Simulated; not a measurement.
A trace of molecular dynamics of H₇NSi (9 atoms, charge 0, multiplicity 1).

Method: RKS PBE-D4/6-31G* in the program.

| Quantity | Value |
| --- | --- |
| ensemble | NVE (velocity Verlet) |
| starting velocities drawn for | 300 K |
| seed | 8744 |

```
time (fs)  T (K)  potential energy less start (eV)  conserved less start (meV/atom)
      0.0    300                             0.000                             0.00
      4.0    186                             0.104                             0.07
      8.0    278                             0.021                             0.18
     12.0    535                            -0.208                             0.51
     16.0   1202                            -0.815                             0.16
     20.0   1805                            -1.368                            -0.70
     24.0   1897                            -1.445                             0.05
     28.0   1914                            -1.467                            -0.72
     32.0   1627                            -1.199                             0.21
     36.0   1707                            -1.279                            -0.61
     40.0   1731                            -1.293                             0.14
     44.0   1868                            -1.423                            -0.57
     48.0   1712                            -1.276                             0.18
     52.0   1759                            -1.323                            -0.32
     56.0   1616                            -1.188                             0.29
     60.0   1659                            -1.230                            -0.01
     64.0   1519                            -1.100                             0.29
     68.0   1627                            -1.199                             0.20
     72.0   1678                            -1.245                             0.26
     76.0   1705                            -1.266                             0.53
     80.0   1583                            -1.158                             0.38
     84.0   1526                            -1.103                             0.76
     88.0   1574                            -1.151                             0.29
     92.0   1672                            -1.235                             0.80
     96.0   1667                            -1.234                             0.31
    100.0   1617                            -1.183                             0.92
```

Question: Is this trajectory sound?

Answer: The conserved energy stayed within 1 meV per atom of its start (net change 0.92 meV per atom), so the integration is sound. The kinetic energy rose, since the run started high on the potential surface and went downhill. It ends in pieces (H2 + H5NSi), so much of that is their flight and rotation, not heat. A run of 0.1 ps of so small a system gives no equilibrium averages. The orbitals stay closed-shell, which can raise the energy where a bond breaks towards radicals; this wasn't checked here. The time step was 0.5 fs.

The run took 4 min on 1 thread of Arm Neoverse V1, with other jobs on the host, peak memory 0.09 GiB.
